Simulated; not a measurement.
CH2Cl2, charge -1, doublet, at the geometry of the source list (a state made from the parent by changing its charge; the spin is typed, not shown lowest) (a gas-phase anion, which may not be bound at this level).

The program was given this input:
Input:
```yaml
crystal:
  periodic: [false, false, false]
  atoms:
    - {symbol: Cl, position_ang: [-1.44920000, 0.86250000, -0.04120000]}
    - {symbol: C, position_ang: [-0.00220000, -0.15550000, 0.00900000]}
    - {symbol: Cl, position_ang: [1.47330000, 0.81980000, -0.05570000]}
    - {symbol: H, position_ang: [-0.00570000, -0.71150000, 0.94580000]}
    - {symbol: H, position_ang: [-0.01620000, -0.81530000, -0.85780000]}
basis:
  gaussian:
    orbitals: 6-31G__.json
total_charge: -1
magnetization: {spin_polarized: true, initial_magnetization: 1}
correlation: {method: ccsd_t, electrons: outside_noble_gas}
accuracy: high
```
The basis file holds 6-31G** in the JSON format of the Basis Set Exchange.

Question: What does this run give for the T1 diagnostic, coupled-cluster correlation energy (without the perturbative part), number of basis functions, SCF-reference <S^2>?

Answer: 
* **T1 diagnostic**: 0.014
* **coupled-cluster correlation energy (without the perturbative part)**: -0.4476 Eh
* **number of basis functions**: 63
* **SCF-reference <S^2>**: 0.765

A gas-phase anion may not be bound at this level; its values then depend on the basis.
